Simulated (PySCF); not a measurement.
## Solvent effects on NMR parameters

Numbering as in the mapped SMILES `[CH3:1][CH2:2][CH:3]([Cl:4])[Cl:5]` (H(Xn): hydrogen on atom n).

GIAO PBE0/pcSseg-1 in PySCF 2.14 on one PBE0-D3(BJ)/def2-SVP conformer, non-relativistic, equivalent nuclei averaged. Solvents enter as an IEF-PCM continuum (benzene with ε = 2.3, dimethylsulfoxide with ε = 46.8) around the gas-phase geometry. Shifts are referred to TMS computed in the same medium.

In benzene, δ in ppm: C3 88.9, C2 41.2, C1 13.5, H(C3) 5.49, H(C2) 1.93, H(C1) 1.09. Dipole moment 2.60 D.

Q: How does each δ change in the more polar medium?

A: 
```json
{"atoms": "C3", "environment": "sp3 CH bonded to 2 Cl", "Δδ, dimethylsulfoxide": "+1.4"}
{"atoms": "C2", "environment": "sp3 CH2", "Δδ, dimethylsulfoxide": "+0.6"}
{"atoms": "C1", "environment": "methyl carbon", "Δδ, dimethylsulfoxide": "+0.3"}
{"atoms": "H(C3)", "environment": "hydrogen on an sp3 CH bonded to 2 Cl", "Δδ, dimethylsulfoxide": "+0.22"}
{"atoms": "H(C2)", "environment": "hydrogen on an sp3 CH2", "Δδ, dimethylsulfoxide": "+0.06"}
{"atoms": "H(C1)", "environment": "hydrogen on a methyl carbon", "Δδ, dimethylsulfoxide": "+0.02"}
```

Changes are relative to benzene. The dipole moment becomes 2.97 D in dimethylsulfoxide.

Q: Which nuclei move most (in ppm), and what does the model miss?

A: C3 (sp3 CH bonded to 2 Cl, +1.4 ppm) in dimethylsulfoxide. A continuum only polarises the solute; specific hydrogen bonds, the anisotropy of aromatic solvents and changes of geometry or conformer are outside it.

Timing: of two timed runs behind this (PBE0/pcSseg-1 NMR shielding; inputs of 11 atoms), the shorter took 25 s of wall time and the longer 30 s, on one thread (processor not recorded).
